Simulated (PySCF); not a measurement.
**AlH3O (SMILES [H][Al]([H])[OH]): B2PLYP/STO-3G**

What is the vertical singlet–triplet gap of AlH3O at B2PLYP/STO-3G? Input form: a Python script.

The results are computed with PySCF 2.14.0.

14 further runs of the same task are left out: 2 that didn't finish, 12 set aside as unsound or not needed.

## 1. The system as given

The species is AlH3O (5 atoms), meant as a singlet with charge 0. As SMILES, `[H][Al]([H])[OH]`. The shape comes from GFN2-xTB, which is rough for such elements, and wasn't checked as a minimum.

Bond lengths: Al1–O4 1.636 Å, Al1–H2 1.532 Å, Al1–H3 1.531 Å, O4–H5 0.949 Å. Angles: Al1–O4–H5 179.6°, H2–Al1–O4 120.0°, H3–Al1–O4 120.0°, H2–Al1–H3 120.0°.

## 2. The energy at B2PLYP/STO-3G

job.py

```python
# AlH2(OH)
from pyscf import gto, dft, mp

mol = gto.Mole()
mol.atom = '''
Al     0.513571     0.852493    -0.206490
H      3.399580     0.788450    -0.418348
H     -0.908996     3.342944    -0.589236
O     -1.049648    -1.738605     0.428325
H     -1.954506    -3.245283     0.785748
'''
mol.spin = 0
mol.verbose = 3
mol.unit = 'bohr'
mol.basis = 'sto-3g'
mol.charge = 0
mol.max_memory = 1860
mol.build()

calc0 = dft.RKS(mol)
calc0.xc = '0.53*HF + 0.47*B88, 0.73*LYP'
calc0.grids.level = 5
calc0.conv_tol = 1e-10
calc0.kernel()
if not calc0.converged:
    calc0 = calc0.newton().run(calc0.mo_coeff, calc0.mo_occ)

pt = mp.MP2(calc0, frozen=6).run()
etot = calc0.e_tot + 0.27 * pt.e_corr
print('PT2 part  %.8f' % (0.27 * pt.e_corr))
print(f'total energy: {etot:.8f} hartree')
```

The run is started by

```sh
$ OMP_NUM_THREADS=1 python job.py
```

Output:

```text
converged SCF energy = -315.189201550624
E(RMP2) = -315.274689185684  E_corr = -0.0854876350598849
E(SCS-RMP2) = -315.281703414615  E_corr = -0.0925018639912849
PT2 part  -0.02308166
total energy: -315.21228321 hartree
```

It took 2.3 s on 1 thread of Arm Neoverse V1, shared host; peak memory 0.19 GiB.

## 3. The triplet

input.py

```python
from pyscf import gto, dft, mp

molecule = gto.M(
    atom='''
Al   0.271770   0.451120  -0.109270
H    1.798980   0.417230  -0.221380
H   -0.481020   1.769010  -0.311810
O   -0.555450  -0.920030   0.226660
H   -1.034280  -1.717330   0.415800
''',
    spin=2,
    max_memory=1860,
    charge=0,
    verbose=3,
    basis='sto-3g',
)

ks = dft.UKS(molecule, xc='0.53*HF + 0.47*B88, 0.73*LYP')
ks.grids.level = 5
ks.conv_tol = 1e-10
ks.kernel()
if not ks.converged:
    ks = ks.newton().run(ks.mo_coeff, ks.mo_occ)

pt = mp.MP2(ks, frozen=6).run()
e_tot = ks.e_tot + 0.27 * pt.e_corr
print('PT2 part  %.8f' % (0.27 * pt.e_corr))
print(f'total energy: {e_tot:.8f} hartree')
```

The run is started by

```sh
$ OMP_NUM_THREADS=1 python input.py
```

Output:

```text
WARN: HOMO 0.126560965251584 >= LUMO -0.323151061366524

WARN: HOMO 0.156918962921562 >= LUMO 0.141853107402618

WARN: HOMO 0.151674480482533 >= LUMO -0.0102212968298777

WARN: HOMO 0.136275457351589 >= LUMO 0.0135964173790329

WARN: HOMO 0.13609504189827 >= LUMO 0.0214793392741577

WARN: HOMO 0.133703768775159 >= LUMO 0.0259888163686453

WARN: HOMO 0.117399245430283 >= LUMO 0.0513928407723223

WARN: HOMO 0.128586687715539 >= LUMO 0.041997460193695

WARN: HOMO 0.125622061077729 >= LUMO 0.0454347142452358

WARN: HOMO 0.125603761927884 >= LUMO 0.0454427815803294

WARN: HOMO 0.118630823510835 >= LUMO 0.0540040185689964

WARN: HOMO 0.121666119573936 >= LUMO 0.0507121457110272

WARN: HOMO 0.123767493892431 >= LUMO 0.0502140993475886

WARN: HOMO 0.121033471096506 >= LUMO 0.0518311062792555

WARN: HOMO 0.122511433742218 >= LUMO 0.0515121728471888

WARN: HOMO 0.122854247647538 >= LUMO 0.0513705508937038

WARN: HOMO 0.122771254892759 >= LUMO 0.0514015903977814

WARN: HOMO 0.122775069788179 >= LUMO 0.0513997229220196

WARN: HOMO 0.122775363096796 >= LUMO 0.0513990429577563

converged SCF energy = -314.892314384706  <S^2> = 2.0095604  2S+1 = 3.0063668
E(UMP2) = -314.961702208145  E_corr = -0.0693878234382869
E(SCS-UMP2) = -314.968008609102  E_corr = -0.0756942243951714
PT2 part  -0.01873471
total energy: -314.91104910 hartree
```

It took 6 s on 1 thread of Arm Neoverse V1, shared host; peak memory 0.2 GiB.

## 4. What came out

At B2PLYP/STO-3G, 6 core orbitals frozen:

| quantity | value |
| --- | --- |
| singlet: total energy | -315.21228 Eh |
| singlet: dipole moment (SCF part) | 1.06 D |
| singlet: HOMO energy (SCF part's orbitals) | -4.93 eV |
| singlet: LUMO energy (SCF part's orbitals) | 7.23 eV |
| singlet: HOMO–LUMO gap (SCF part's orbitals) | 12.17 eV |
| triplet: total energy | -314.91105 Eh |
| triplet: dipole moment (SCF part) | 2.06 D |
| triplet: ⟨S²⟩ | 2.010 |
| vertical energy of the triplet above the singlet | 8.197 eV |

In words: At this shape the triplet lies 8.20 eV (791 kJ/mol) above the singlet. In a minimal basis such a difference can be off by several eV, whatever the method. Mulliken charges (singlet) run from -0.57 on O4 to +0.91 on Al1; they depend strongly on the basis. Mulliken charges (triplet) run from -0.29 on H3 to +0.65 on Al1.
